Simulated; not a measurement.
Related cells compared by their volume per atom.

Cell A: Pb3N4 (Fd-3m), 14 atoms in the cell; this is a structure built by hand that this text hasn't matched to a measured one; with PBE, levels are partly filled under 0.05 eV Fermi–Dirac smearing, which doesn't settle whether it is a metal or has a small gap; k-point mesh 6×6×6 on the run's own vectors.
```xyz
14
Lattice="0.0000 4.8430 4.8430 4.8430 0.0000 4.8430 4.8430 4.8430 0.0000" Properties=species:S:1:pos:R:3 pbc="T T T"
Pb     6.0538     6.0538     6.0538
Pb     3.6323     6.0538     3.6323
Pb     3.6323     3.6323     6.0538
Pb     6.0538     3.6323     3.6323
Pb     2.4215     2.4215     2.4215
Pb     0.0000     0.0000     0.0000
N      8.3785     8.3785     8.3785
N      6.1506     8.3785     6.1506
N      6.1506     6.1506     8.3785
N      8.3785     6.1506     6.1506
N      3.7291     3.7291     3.7291
N      5.9570     3.7291     5.9570
N      5.9570     5.9570     3.7291
N      3.7291     5.9570     5.9570
```

Cell B: Pb3N4 (I-43d), 14 atoms in the cell; this is a structure built by hand that this text hasn't matched to a measured one; with PBE, levels are partly filled under 0.05 eV Fermi–Dirac smearing, which doesn't settle whether it is a metal or has a small gap; k-point mesh 8×8×8 on the run's own vectors.
```xyz
14
Lattice="-3.9075 3.9075 3.9075 3.9075 -3.9075 3.9075 3.9075 3.9075 -3.9075" Properties=species:S:1:pos:R:3 pbc="T T T"
Pb     2.9306     3.9075    -1.9537
Pb     0.9769     3.9075     1.9537
Pb     3.9075     1.9537     0.9769
Pb     3.9075    -1.9537     2.9306
Pb     1.9537     0.9769     3.9075
Pb    -1.9537     2.9306     3.9075
N      1.8836    -1.8836     2.0239
N     -1.8836     2.0239     1.8836
N      2.0239     1.8836    -1.8836
N      1.8836     1.8836     1.8836
N     -0.0702     0.0702     3.9776
N      0.0702     3.9776    -0.0702
N      3.8373     3.8373     3.8373
N      3.9776    -0.0702     0.0702
```

Computed with an electronic-structure code (plane waves, PAW), the program's default PAW set. Each column's cells are at rest at that level. Cells are local rest points, mostly with their start's symmetry. The meshes named are those of the closing points.

Values (Å³):

| cell | PBE |
|---|---|
| A | 16.23 |
| B | 17.05 |

With PBE the value of B exceeds that of A by 0.82 Å³.

The program is an electronic-structure code.
